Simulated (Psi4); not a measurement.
# HF/def2-TZVP run of AlH3S (SMILES [AlH2][SH])

Aim: the vertical singlet–triplet gap of AlH3S at HF/def2-TZVP, from 2 runs. 

The results are computed with Psi4 1.11.

3 further runs of the same task are left out: 3 set aside as unsound or not needed.

## (1) The structure to begin with

The species is AlH3S (5 atoms), meant as a singlet with charge 0. As SMILES, `[AlH2][SH]`. The coordinates come from a PBE0-D4/def2-TZVP relaxation.

Bond lengths: Al1–S2 2.181 Å, Al1–H3 1.579 Å, Al1–H4 1.581 Å, S2–H5 1.344 Å. Angles: Al1–S2–H5 93.7°, S2–Al1–H3 116.5°, S2–Al1–H4 118.9°, H3–Al1–H4 124.6°.

## (2) Energy and forces at HF/def2-TZVP

job.inp reads:

```
memory 1600 MB

molecule {
  Al    -0.616100    -0.064200    -0.181700
  S      1.129100    -0.343100     1.096600
  H     -1.981700    -0.650100     0.351100
  H     -0.441100     0.696000    -1.556400
  H      1.959700     0.287800     0.249000
  symmetry c1
}

set {
  basis def2-TZVP
  puream true
  e_convergence 1e-09
  d_convergence 1e-08
  scf_type pk
}

E, wfn = gradient('scf', return_wfn=True)
oeprop(wfn, 'MAYER_INDICES', 'LOWDIN_CHARGES', 'MULLIKEN_CHARGES')
print_variables()
```

On the command line:

```sh
psi4 job.inp job.out -n 1
```

job.out:

```text
[...]
  Running in c1 symmetry.
[...]
  Nuclear repulsion =   73.814899731463512
[...]
  Multiplicity = 1
[...]
  Nalpha       = 16
  Nbeta        = 16
[...]
    Number of basis functions: 92
[...]
   @RHF iter   1:  -641.21311641645855   -5.98731e-01   3.01063e-03 ADIIS/DIIS
[...]
   @RHF iter  11:  -641.24807134256253   -3.86535e-12   2.62910e-09 DIIS
[...]
    Orbital Energies [Eh]
    ---------------------
    Doubly Occupied:
       1A    -91.942952     2A    -58.490819     3A     -8.949687
       4A     -6.631031     5A     -6.630173     6A     -6.629725
       7A     -4.906261     8A     -3.221464     9A     -3.219756
      10A     -3.218927    11A     -0.953835    12A     -0.576337
      13A     -0.531853    14A     -0.441983    15A     -0.424899
      16A     -0.386854
[...]
  @RHF Final Energy:  -641.24807134256253
   => Energetics <=
    Nuclear Repulsion Energy =             73.8148997314635125
    One-Electron Energy =               -1035.8128305005716356
    Two-Electron Energy =                 320.7498594265456404
    Total Energy =                       -641.2480713425625254
[...]
 Multipole Moments:
 ------------------------------------------------------------------------------------
     Multipole            Electronic (a.u.)      Nuclear  (a.u.)        Total (a.u.)
 ------------------------------------------------------------------------------------
 L = 1.  Multiply by 2.5417464519 to convert [e a0] to [Debye]
 Dipole X            :          0.3519378           -0.4192212           -0.0672833
 Dipole Y            :         -0.5485293            0.7446734            0.1961442
 Dipole Z            :          1.1968149           -1.5994045           -0.4025896
 Magnitude           :                                                    0.4528554
[...]
  -Total Gradient:
     Atom            X                  Y                   Z
    ------   -----------------  -----------------  -----------------
       1        0.003924357627     0.000311914953     0.001093635599
       2       -0.005890840454    -0.004172417785     0.005433217432
       3       -0.001655186187    -0.001213878780     0.001602706374
       4        0.000721588423     0.001359731129    -0.002287427988
       5        0.002900080591     0.003714650485    -0.005842131421
[...]
  Mulliken Charges: (a.u.)
   Center  Symbol    Alpha    Beta     Spin     Total
       1    AL     6.24703  6.24703  0.00000  0.50594
       2     S     8.19705  8.19705  0.00000 -0.39410
       3     H     0.56817  0.56817  0.00000 -0.13634
       4     H     0.56607  0.56607  0.00000 -0.13214
       5     H     0.42168  0.42168  0.00000  0.15664
   Total alpha = 16.00000, Total beta = 16.00000, Total charge = -0.00000
  Lowdin Charges: (a.u.)
   Center  Symbol    Alpha    Beta     Spin     Total
       1    AL     6.47124  6.47124  0.00000  0.05752
[...]
```

Run time: 8.4 s. Hardware: 1 thread of Intel Xeon Platinum 8259CL at 2.50GHz (Skylake/Cascade Lake), shared host; peak memory 0.34 GiB.

## (3) The triplet

job.json reads:

```json
{
 "schema_name": "qcschema_input",
 "schema_version": 1,
 "molecule": {
  "schema_name": "qcschema_molecule",
  "schema_version": 2,
  "symbols": ["Al", "S", "H", "H", "H"],
  "geometry": [-1.16426027, -0.12132042, -0.34336324, 2.13368977, -0.64836503, 2.07227367, -3.74487026, -1.22851095, 0.66348284, -0.83355819, 1.31524938, -2.94116974, 3.70329629, 0.54386318, 0.47054181],
  "molecular_charge": 0,
  "molecular_multiplicity": 3,
  "fix_symmetry": "c1"
 },
 "driver": "gradient",
 "model": {
  "method": "scf",
  "basis": "def2-TZVP"
 },
 "keywords": {
  "reference": "uhf",
  "puream": true,
  "e_convergence": 1e-09,
  "d_convergence": 1e-08,
  "scf_type": "pk",
  "maxiter": 100
 }
}
```

On the command line:

```sh
psi4 --qcschema job.json -n 1 --memory 1600MB
```

stdout:

```text
[...]
  Running in c1 symmetry.
[...]
  Nuclear repulsion =   73.814899680884807
[...]
  Multiplicity = 3
[...]
  Nalpha       = 17
  Nbeta        = 15
[...]
    Number of basis functions: 92
[...]
   @UHF iter   1:  -640.97343805939715   -3.59053e-01   3.09633e-03 ADIIS/DIIS
[...]
   @UHF iter  21:  -641.03847684491711   -6.25278e-12   6.88476e-09 DIIS
[...]
   @S^2 Observed:                2.008040746E+00
[...]
    Orbital Energies [Eh]
    ---------------------
    Alpha Occupied:
       1A    -91.946137     2A    -58.502513     3A     -8.952507
       4A     -6.634239     5A     -6.633258     6A     -6.633246
       7A     -4.920218     8A     -3.239851     9A     -3.238194
      10A     -3.231200    11A     -0.959567    12A     -0.750489
      13A     -0.561222    14A     -0.494187    15A     -0.435387
      16A     -0.400137    17A     -0.208421
    Alpha Virtual:
      18A      0.065227    19A      0.095312    20A      0.141367
      21A      0.152200    22A      0.209720    23A      0.211861
      24A      0.244728    25A      0.268224    26A      0.275416
[...]
  @UHF Final Energy:  -641.03847684491711
   => Energetics <=
    Nuclear Repulsion Energy =             73.8148996808848068
    One-Electron Energy =               -1035.2952660317009759
    Two-Electron Energy =                 320.4418895058991552
    Total Energy =                       -641.0384768449171133
  UHF NO Occupations:
  HONO-2 :   15  A 1.9976349
  HONO-1 :   16  A 1.0000000
[...]
 Multipole Moments:
 ------------------------------------------------------------------------------------
     Multipole            Electronic (a.u.)      Nuclear  (a.u.)        Total (a.u.)
 ------------------------------------------------------------------------------------
 L = 1.  Multiply by 2.5417464519 to convert [e a0] to [Debye]
 Dipole X            :          0.6124429           -0.4192212            0.1932218
 Dipole Y            :         -0.1121334            0.7446734            0.6325400
 Dipole Z            :          0.4751725           -1.5994045           -1.1242320
 Magnitude           :                                                    1.3043539
[...]
  -Total Gradient:
     Atom            X                  Y                   Z
    ------   -----------------  -----------------  -----------------
       1        0.021482708946     0.035694805538    -0.058927069811
       2       -0.016844928300    -0.009253902178     0.010454743719
       3        0.002238171698    -0.006653077302     0.013661160735
       4       -0.005455697997    -0.023647654938     0.042781007427
       5       -0.001420254350     0.003859828881    -0.007969842070
[...]
```

The result, in JSON:

```text
{
 "driver": "gradient",
 "model": {
  "method": "scf",
  "basis": "def2-TZVP"
 },
 "success": true,
 "return_result": [0.02148270894568428, 0.03569480553814583, -0.05892706981090792, -0.016844928300033916, -0.009253902178295886, 0.010454743719188753, 0.0022381716975800048, -0.006653077301861918, 0.013661160734612515, -0.005455697996824695, -0.023647654937875982, 0.04278100742734821, -0.0014202543502797593, 0.0038598288808724956, -0.00796984206951093],
 "properties": {
  "calcinfo_nbasis": 92,
  "calcinfo_nmo": 92,
  "calcinfo_nalpha": 17,
  "calcinfo_nbeta": 15,
  "calcinfo_natom": 5,
  "nuclear_repulsion_energy": 73.8148996808848,
  "return_energy": -641.0384768449171,
  "return_gradient": [0.02148270894568428, 0.03569480553814583, -0.05892706981090792, -0.016844928300033916, -0.009253902178295886, 0.010454743719188753, 0.0022381716975800048, -0.006653077301861918, 0.013661160734612515, -0.005455697996824695, -0.023647654937875982, 0.04278100742734821, -0.0014202543502797593, 0.0038598288808724956, -0.00796984206951093],
  "scf_one_electron_energy": -1035.295266031701,
  "scf_two_electron_energy": 320.44188950589916,
  "scf_dipole_moment": [0.19322176367122879, 0.6325400122368104, -1.1242320383087834],
  "scf_total_energy": -641.0384768449171,
  "scf_total_gradient": [0.02148270894568428, 0.03569480553814583, -0.05892706981090792, -0.016844928300033916, -0.009253902178295886, 0.010454743719188753, 0.0022381716975800048, -0.006653077301861918, 0.013661160734612515, -0.005455697996824695, -0.023647654937875982, 0.04278100742734821, -0.0014202543502797593, 0.0038598288808724956, -0.00796984206951093],
  "scf_iterations": 21
 }
}
```

Wall time 9.3 s (1 thread of Intel Xeon Platinum 8259CL at 2.50GHz (Skylake/Cascade Lake), shared host); peak memory 0.34 GiB.

## (4) Outcome

Level: HF/def2-TZVP.

| quantity | value |
| --- | --- |
| singlet: total energy | -641.24807 Eh |
| singlet: dipole moment | 1.15 D |
| singlet: HOMO energy | -10.53 eV |
| singlet: LUMO energy | 1.27 eV |
| singlet: HOMO–LUMO gap | 11.79 eV |
| singlet: largest force on an atom | 0.465 eV/Å |
| triplet: total energy | -641.03848 Eh |
| triplet: dipole moment | 3.32 D |
| triplet: HOMO energy (highest over α and β) | -5.67 eV |
| triplet: LUMO energy (lowest over α and β) | -3.30 eV |
| triplet: ⟨S²⟩ | 2.008 |
| triplet: largest force on an atom | 3.711 eV/Å |
| vertical energy of the triplet above the singlet | 5.703 eV |

**Reading.** At this shape the triplet lies 5.70 eV (550 kJ/mol) above the singlet. The largest force (singlet) is 0.46 eV/Å: the shape isn't a stationary point for this species at this level.
